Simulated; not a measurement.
# Nudged elastic band run: CH$_{5}$AlS

Input:

```yaml
crystal:
  periodic: [false, false, false]
  atoms:
    - { symbol: C, position_ang: [-0.740545, 1.074461, -0.517845] }
    - { symbol: S, position_ang: [-1.069418, -0.451989, 0.467166] }
    - { symbol: Al, position_ang: [0.890245, -1.394168, 0.664451] }
    - { symbol: H, position_ang: [-1.300069, 1.01325, -1.461698] }
    - { symbol: H, position_ang: [0.328201, 1.202532, -0.739139] }
    - { symbol: H, position_ang: [-1.096936, 1.942133, 0.054534] }
    - { symbol: H, position_ang: [2.147952, -0.690791, 0.007173] }
    - { symbol: H, position_ang: [0.93277, -2.752627, 1.469558] }
basis:
  gaussian: { orbitals: def2-SVP }
hamiltonian:
  xc: b3lyp
neb:
  order_check: false
  images: 7
  f_tol: 0.05
  max_iterations: 60
  final_atoms:
    - { symbol: C, position_ang: [-0.64714644, 0.77625354, -0.26703491] }
    - { symbol: S, position_ang: [-0.14722496, -0.40824155, 1.03605205] }
    - { symbol: Al, position_ang: [1.93815074, -1.92160091, 0.0934812] }
    - { symbol: H, position_ang: [-0.83762077, 0.26549012, -1.22068281] }
    - { symbol: H, position_ang: [0.20913911, 1.4524647, -0.38824701] }
    - { symbol: H, position_ang: [-1.5331712, 1.34406532, 0.05026989] }
    - { symbol: H, position_ang: [2.35788342, -0.36837675, -0.37132444] }
    - { symbol: H, position_ang: [-1.24780991, -1.19725347, 1.01168604] }
  initial_path:
    images:
      - { positions_ang: [[-0.740545, 1.074461, -0.517845], [-1.069418, -0.451989, 0.467166], [0.890245, -1.394168, 0.664451], [-1.300069, 1.01325, -1.461698], [0.328201, 1.202532, -0.739139], [-1.096936, 1.942133, 0.054534], [2.147952, -0.690791, 0.007173], [0.93277, -2.752627, 1.469558]] }
      - { positions_ang: [[-0.72924925, 1.0205998, -0.47418839], [-0.91610436, -0.38446441, 0.62259315], [0.95343605, -1.39595618, 0.5141547], [-1.22684064, 0.83913326, -1.39898957], [0.29106477, 1.26656456, -0.70871986], [-1.20942256, 1.86758637, 0.01992775], [2.2927204, -0.7527604, 0.05148951], [0.6365956, -2.51790202, 1.31793271]] }
      - { positions_ang: [[-0.7179535, 0.96673861, -0.43053177], [-0.76279072, -0.31693982, 0.77802031], [1.01662709, -1.39774436, 0.36385839], [-1.15361229, 0.66501653, -1.33628114], [0.25392853, 1.33059713, -0.67830072], [-1.32190912, 1.79303975, -0.0146785], [2.4374888, -0.81472979, 0.09580602], [0.3404212, -2.28317703, 1.16630742]] }
      - { positions_ang: [[-0.70665774, 0.91287741, -0.38687516], [-0.60947708, -0.24941523, 0.93344746], [1.07981814, -1.39953254, 0.21356209], [-1.08038393, 0.49089979, -1.27357271], [0.2167923, 1.39462969, -0.64788159], [-1.43439568, 1.71849312, -0.04928475], [2.5822572, -0.87669919, 0.14012253], [0.04424679, -2.04845205, 1.01468213]] }
      - { positions_ang: [[-0.69536199, 0.85901621, -0.34321855], [-0.45616344, -0.18189064, 1.08887461], [1.14300918, -1.40132072, 0.06326579], [-1.00715558, 0.31678306, -1.21086427], [0.17965607, 1.45866225, -0.61746245], [-1.54688224, 1.64394649, -0.083891], [2.7270256, -0.93866859, 0.18443903], [-0.25192761, -1.81372706, 0.86305684]] }
      - { positions_ang: [[-0.6833081, 0.83832555, -0.32417264], [-0.37892882, -0.23847837, 1.07566897], [1.34179457, -1.53139077, 0.07081964], [-0.96477188, 0.30395982, -1.21331891], [0.18702683, 1.45711286, -0.56015859], [-1.54345448, 1.5689762, -0.05035078], [2.63474006, -0.79609563, 0.04549817], [-0.50089818, -1.65960866, 0.90021414]] }
      - { positions_ang: [[-0.67125421, 0.81763488, -0.30512673], [-0.3016942, -0.2950661, 1.06246333], [1.54057996, -1.66146082, 0.07837349], [-0.92238818, 0.29113659, -1.21577354], [0.19439759, 1.45556347, -0.50285473], [-1.54002672, 1.49400591, -0.01681056], [2.54245451, -0.65352267, -0.0934427], [-0.74986876, -1.50549027, 0.93737144]] }
      - { positions_ang: [[-0.65920032, 0.79694421, -0.28608082], [-0.22445958, -0.35165383, 1.04925769], [1.73936535, -1.79153086, 0.08592735], [-0.88000448, 0.27831336, -1.21822817], [0.20176835, 1.45401408, -0.44555087], [-1.53659896, 1.41903561, 0.01672967], [2.45016896, -0.51094971, -0.23238357], [-0.99883933, -1.35137187, 0.97452874]] }
      - { positions_ang: [[-0.64714644, 0.77625354, -0.26703491], [-0.14722496, -0.40824155, 1.03605205], [1.93815074, -1.92160091, 0.0934812], [-0.83762077, 0.26549012, -1.22068281], [0.20913911, 1.4524647, -0.38824701], [-1.5331712, 1.34406532, 0.05026989], [2.35788342, -0.36837675, -0.37132444], [-1.24780991, -1.19725347, 1.01168604]] }
```

Run as:

```bash
$ dft run input.yaml --threads 1 --pin off --max-ram 2048MiB --backend cpu --events-out ev --progress --plain --runs-dir out
```

Output, in part (warnings, iteration lines, the closing report on the highest movable image, with atoms numbered from 0):

```
NEB end point (image 0): max|allowed force component| = 9.154e-3 eV/Å (the criterion of neb.relax_end_points is 1.000e-2)
NEB end point (image 8): max|allowed force component| = 1.511e-2 eV/Å (the criterion of neb.relax_end_points is 1.000e-2)
NEB iter   1: max|band force component| = 3.491e0 eV/Å  barrier→ = 3.8332 eV  barrier← = 1.9414 eV  Δτ_max = 0.2000 Å  (220 SCF iters)
NEB iter   2: max|band force component| = 2.011e0 eV/Å  barrier→ = 2.9772 eV  barrier← = 1.0853 eV  Δτ_max = 0.1987 Å  (199 SCF iters)
NEB iter   3: max|band force component| = 9.893e-1 eV/Å  barrier→ = 2.8106 eV  barrier← = 0.9187 eV  Δτ_max = 0.1955 Å  (188 SCF iters)
NEB iter   4: max|band force component| = 8.176e-1 eV/Å  barrier→ = 2.8670 eV  barrier← = 0.9751 eV  Δτ_max = 0.2000 Å  (189 SCF iters)
NEB iter   5: max|band force component| = 5.778e-1 eV/Å  barrier→ = 2.8179 eV  barrier← = 0.9261 eV  CI = image 5  Δτ_max = 0.2000 Å  (189 SCF iters)
NEB iter   6: max|band force component| = 5.526e-1 eV/Å  barrier→ = 2.8005 eV  barrier← = 0.9087 eV  CI = image 5  Δτ_max = 0.1547 Å  (189 SCF iters)
NEB iter   7: max|band force component| = 2.809e-1 eV/Å  barrier→ = 2.7947 eV  barrier← = 0.9028 eV  CI = image 5  Δτ_max = 0.1991 Å  (186 SCF iters)
NEB iter   8: max|band force component| = 1.968e-1 eV/Å  barrier→ = 2.7791 eV  barrier← = 0.8873 eV  CI = image 5  Δτ_max = 0.1772 Å  (189 SCF iters)
NEB iter   9: max|band force component| = 2.856e-1 eV/Å  barrier→ = 2.7610 eV  barrier← = 0.8691 eV  CI = image 5  Δτ_max = 0.0887 Å  (188 SCF iters)
NEB iter  10: max|band force component| = 2.825e-1 eV/Å  barrier→ = 2.7568 eV  barrier← = 0.8650 eV  CI = image 5  Δτ_max = 0.0444 Å  (179 SCF iters)
NEB iter  11: max|band force component| = 1.333e-1 eV/Å  barrier→ = 2.7547 eV  barrier← = 0.8628 eV  CI = image 5  Δτ_max = 0.0889 Å  (174 SCF iters)
NEB iter  12: max|band force component| = 1.036e-1 eV/Å  barrier→ = 2.7538 eV  barrier← = 0.8619 eV  CI = image 5  Δτ_max = 0.0500 Å  (169 SCF iters)
NEB iter  13: max|band force component| = 6.480e-2 eV/Å  barrier→ = 2.7534 eV  barrier← = 0.8615 eV  CI = image 5  Δτ_max = 0.0245 Å  (170 SCF iters)
NEB iter  14: max|band force component| = 4.501e-2 eV/Å  barrier→ = 2.7533 eV  barrier← = 0.8615 eV  CI = image 5  Δτ_max = 0.0000 Å  (338 SCF iters)
Total energy: -18543.55399270 eV, -681.4630399595 hartree
Atom 0 at    -0.698714     0.947264    -0.321943 Å, force    -0.005234     0.016980    -0.023119 eV/Å
Atom 1 at    -0.489953    -0.287329     1.027750 Å, force     0.003142    -0.015410     0.016913 eV/Å
Atom 2 at     1.485015    -1.692793     0.670644 Å, force    -0.006384    -0.002454     0.000340 eV/Å
Atom 3 at    -1.043683     0.442435    -1.235119 Å, force     0.001459    -0.000226     0.003275 eV/Å
Atom 4 at     0.262476     1.442225    -0.521089 Å, force    -0.002489    -0.000827     0.004777 eV/Å
Atom 5 at    -1.459555     1.680373    -0.014889 Å, force     0.004550    -0.004463    -0.000652 eV/Å
Atom 6 at     2.283511    -0.678370    -0.300104 Å, force    -0.000399     0.001064    -0.001556 eV/Å
Atom 7 at    -0.246898    -1.911006     0.638949 Å, force     0.005354     0.005337     0.000023 eV/Å
Dipole moment:    -0.099481     0.285152    -0.227986 e Å
```

The forces met the threshold. Neighbouring images differ by up to 1.2 eV, so the band resolves the path poorly. A vibrational analysis at the climbing image gives one clearly imaginary mode, 995i cm⁻¹: a first-order saddle point. The orbitals stay closed-shell, which can raise the energy where a bond breaks towards radicals; this wasn't checked here.

Final band (atoms are numbered from 1 in the order of the input):

```json
{"image": "0", "path coordinate (Å)": "0.00", "energy (kJ/mol)": "0.0", "Al3–H8 (Å)": "1.58", "S2–H8 (Å)": "3.21"}
{"image": "1", "path coordinate (Å)": "0.65", "energy (kJ/mol)": "0.7", "Al3–H8 (Å)": "1.58", "S2–H8 (Å)": "3.21"}
{"image": "2", "path coordinate (Å)": "1.29", "energy (kJ/mol)": "8.6", "Al3–H8 (Å)": "1.58", "S2–H8 (Å)": "3.17"}
{"image": "3", "path coordinate (Å)": "1.94", "energy (kJ/mol)": "40.2", "Al3–H8 (Å)": "1.56", "S2–H8 (Å)": "2.92"}
{"image": "4", "path coordinate (Å)": "2.59", "energy (kJ/mol)": "160.6", "Al3–H8 (Å)": "1.57", "S2–H8 (Å)": "2.30"}
{"image": "5", "path coordinate (Å)": "3.24", "energy (kJ/mol)": "265.7", "Al3–H8 (Å)": "1.75", "S2–H8 (Å)": "1.69"}
{"image": "6", "path coordinate (Å)": "3.92", "energy (kJ/mol)": "206.2", "Al3–H8 (Å)": "2.48", "S2–H8 (Å)": "1.37"}
{"image": "7", "path coordinate (Å)": "4.60", "energy (kJ/mol)": "187.3", "Al3–H8 (Å)": "3.16", "S2–H8 (Å)": "1.35"}
{"image": "8", "path coordinate (Å)": "5.28", "energy (kJ/mol)": "182.5", "Al3–H8 (Å)": "3.39", "S2–H8 (Å)": "1.35"}
```

Time of the run: 4.5 min on 1 thread of Arm Neoverse V1 (shared host), peak memory 0.16 GiB.
